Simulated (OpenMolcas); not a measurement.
# HNC (hydrogen isocyanide) at RI-MP2/aug-cc-pVQZ (RICD fitting)

Aim: the energy change on altering one bond length of HNC (hydrogen isocyanide) at RI-MP2/aug-cc-pVQZ (RICD fitting), from 2 runs. 

The calculation is run with OpenMolcas 26.06.

### 1 Starting point

HNC: 3 atoms, total charge 0, spin state singlet. SMILES: `[C-]#[NH+]`. Geometry: relaxed at PBE0-D4/def2-TZVP.

Bond lengths: C1–N2 1.163 Å, N2–H3 0.997 Å. Angles: C1–N2–H3 180.0°.

### 2 A single-point energy at RI-MP2/aug-cc-pVQZ (RICD fitting)

File job.input:

```
* CHN RI-MP2
>>> EXPORT MOLCAS_PRINT=2

&GATEWAY
  BASLIB=$CurrDir
  COORD
  3
  angstrom
  C       -0.623470       0.883520      -0.241540
  N        0.031410      -0.044070       0.012200
  H        0.592060      -0.839450       0.229340
  BASIS=aug-cc-pVQZ
  GROUP=NoSym
  RICD

&SEWARD

&SCF
  PRORBITALS=0

&MBPT2
  FROZEN=2
```

The basis set aug-cc-pVQZ is read from a file made from the Basis Set Exchange's data (not shown).

Command:

```
$ export MOLCAS_MEM=1860
$ pymolcas job.input > job.log
```

Standard output:

```text
--- Start Module: gateway ---
[...]
--- Stop Module: gateway /rc=_RC_ALL_IS_WELL_ ---
[...]
      Basis functions          206
[...]
--- Start Module: scf ---
[...]
       Convergence after  10 Iterations
[...]
::    Total SCF energy                                -92.8995656935
[...]
      Total spin, S                                     0.0000000000
[...]
      Total electronic charge=   14.000000
      Total            charge=   -0.000000
[...]
      Dipole Moment (debye):
      Origin of the operator (angstrom)=   -0.2386    0.3383   -0.0924
                   X=  1.6309E+00               Y= -2.3127E+00               Z=  6.3172E-01           Total=  2.8995E+00
      Quadrupole Moment (debye*angstrom):
[...]
--- Stop Module: scf /rc=_RC_ALL_IS_WELL_ ---
[...]
--- Start Module: mbpt2 ---
[...]
WARNING!
Default frozen orbitals as non valence orbitals is overwritten by user input.
Default values:   2
[...]
       Reference weight ( Cref**2 )         =        0.89856
::    Total MBPT2 energy                              -93.2562640784
[...]
--- Stop Module: mbpt2 /rc=_RC_ALL_IS_WELL_ ---
[...]
```

It took 29 s on 1 thread of Arm Neoverse V1, shared host; peak memory 0.33 GiB.

### 3 The distorted shape

File job.inp:

```
* CHN RI-MP2

&GATEWAY
  BasLib=$CurrDir
  Coord
  3
  angstrom
  C       -0.688945       0.976261      -0.266909
  N        0.031410      -0.044070       0.012200
  H        0.592060      -0.839450       0.229340
  Basis=aug-cc-pVQZ
  Group=NoSym
  RICD

&SEWARD

&SCF
  PrOrbitals=0

&MBPT2
  Frozen=2
```

The basis set aug-cc-pVQZ is read from a file made from the Basis Set Exchange's data (not shown).

Command:

```
$ export MOLCAS_MEM=1860
$ pymolcas job.inp > job.log
```

Standard output:

```text
--- Start Module: gateway ---
[...]
--- Stop Module: gateway /rc=_RC_ALL_IS_WELL_ ---
[...]
      Basis functions          206
[...]
--- Start Module: scf ---
[...]
       Convergence after  10 Iterations
[...]
::    Total SCF energy                                -92.8667600732
[...]
      Total spin, S                                     0.0000000000
[...]
      Total electronic charge=   14.000000
      Total            charge=   -0.000000
[...]
      Dipole Moment (debye):
      Origin of the operator (angstrom)=   -0.2677    0.3796   -0.1037
                   X=  1.2978E+00               Y= -1.8410E+00               Z=  5.0267E-01           Total=  2.3079E+00
      Quadrupole Moment (debye*angstrom):
[...]
--- Stop Module: scf /rc=_RC_ALL_IS_WELL_ ---
[...]
--- Start Module: mbpt2 ---
[...]
WARNING!
Default frozen orbitals as non valence orbitals is overwritten by user input.
Default values:   2
[...]
       Reference weight ( Cref**2 )         =        0.88444
::    Total MBPT2 energy                              -93.2395666923
[...]
--- Stop Module: mbpt2 /rc=_RC_ALL_IS_WELL_ ---
[...]
```

It took 29 s on 1 thread of Arm Neoverse V1, shared host; peak memory 0.33 GiB.

### 4 Summary of results

Level: RI-MP2/aug-cc-pVQZ (RICD fitting), 2 core orbitals frozen.

| quantity | value |
| --- | --- |
| first shape: total energy | -93.25626 Eh |
| first shape: dipole moment (mean-field density) | 2.90 D |
| first shape: HOMO energy (Hartree–Fock orbitals) | -13.36 eV |
| first shape: LUMO energy (Hartree–Fock orbitals) | 0.54 eV |
| first shape: HOMO–LUMO gap (Hartree–Fock orbitals) | 13.90 eV |
| first shape: correlation energy (2 core orbitals frozen) | -356.7 mEh |
| distorted shape: total energy | -93.23957 Eh |
| distorted shape: dipole moment (mean-field density) | 2.31 D |
| distorted shape: HOMO energy (Hartree–Fock orbitals) | -13.28 eV |
| distorted shape: LUMO energy (Hartree–Fock orbitals) | 0.60 eV |
| distorted shape: HOMO–LUMO gap (Hartree–Fock orbitals) | 13.88 eV |
| distorted shape: correlation energy (2 core orbitals frozen) | -372.8 mEh |
| energy change with the C1–N2 bond stretched from 1.163 to 1.280 Å | 0.454 eV |

With the C1–N2 bond stretched from 1.163 to 1.280 Å the energy rises by 0.45 eV (43.8 kJ/mol). The first shape isn't relaxed at this level, so the change isn't measured from a minimum. Mulliken charges (distorted shape) of the mean-field density run from -0.51 on N2 to +0.29 on H3; in a basis this large or diffuse they mean little.
